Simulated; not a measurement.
The molecule O₂, multiplicity 3 (the spin of the measured ground state).

Constants: fifth-degree fit in 1/R to seven points, most abundant isotopes. Runs in def2 and cc sets follow the lowest solution found near the PBE0 minimum.

Programs: an electronic-structure code with Gaussian orbitals. Each number belongs to the level named beside it.

Energies at wB97X-V/def2-TZVPP:

```csv
R (Å),E (hartree)
1.109312,-150.32371681
1.139132,-150.33260898
1.166567,-150.33706943
1.197580,-150.33858206
1.228593,-150.33703185
1.264377,-150.33220111
1.306126,-150.32337041
```

**Question.** With a reduced mass of 7.9975 u, find the minimum, the force constant and the constants.

**Answer.** A fifth-degree polynomial in 1/R puts the minimum at r_e = 1.1963 Å with force constant 1400 N/m. Then ω_e = (1/2πc)√(k/μ) = 1721 cm⁻¹ and B_e = h/(8π²cμr_e²) = 1.473 cm⁻¹; the cubic and quartic terms give α_e = 0.013 and ω_e x_e = 9.2 cm⁻¹.
